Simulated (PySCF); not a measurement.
Species: C4H4FO (doublet state).
Structure used (GFN2-xTB), in Å, numbered top down from 1:
```xyz
10
C4H4FO angstrom
C      1.9903   -0.0163   -0.1493
C      0.6796    0.1217   -0.0312
O     -0.1690   -0.7968   -0.5693
C     -1.5286   -0.6094   -0.5450
C     -2.2499    0.4051   -0.1531
F     -2.0042    1.5662    0.4347
H      2.6576    0.6964    0.2949
H      2.4189   -0.8472   -0.6796
H      0.2363    0.9507    0.5041
H     -2.0222   -1.4659   -0.9816
```

The hyperfine couplings belong to this conformer and change with its torsions.

As a line formula: `C=CO/C=[C]\F` [radical].

Theory: PySCF 2.14.0, UKS B3LYP, pcH-1 on C F H O, non-relativistic, mean-field spin-orbit, GIAO. One conformer (not necessarily the lowest) at the GFN2-xTB geometry, without solvent, vibrations or thermal averaging. GFN2-xTB frequencies show an imaginary mode (44i cm⁻¹), so this geometry is no minimum at that level. A GFN2-xTB geometry isn't a minimum of the functional, and hyperfine couplings can be far from their values at a DFT geometry. The SCF solution wasn't tested for stability.

Q: Predict the first-order ENDOR lines of H7 and H9 under fast tumbling at B = 347.3 mT (X band).

A: For S = 1/2 in fast tumbling each set of equivalent nuclei gives two lines, ν± = |νn ± a/2| to first order, with νn = g_N μN B/h and μN/h = 7.62259 MHz/T.

| nuclei | isotope | g_N | νn (MHz) | a_iso (MHz) | lower line (MHz) | upper line (MHz) |
| --- | --- | --- | --- | --- | --- | --- |
| H7 | 1H | 5.5857 | 14.79 | 1.71 | 13.93 | 15.64 |
| H9 | 1H | 5.5857 | 14.79 | 0.55 | 14.51 | 15.06 |

Q: Which pairs are centred on the nuclear Larmor frequency, and which on half the coupling?

A: Centred on νn, since |a| < 2νn: H7 and H9. No pair has |a| > 2νn.

Couplings of abundant isotopes left out: F6 (331.1 MHz) and H10 (29.1 MHz).

The PySCF run behind this (10 atoms in its input) took 24 s on one thread of Intel Xeon at 2.6 GHz, with a peak memory of 0.65 GiB. The host was shared with other jobs, which can slow a run.
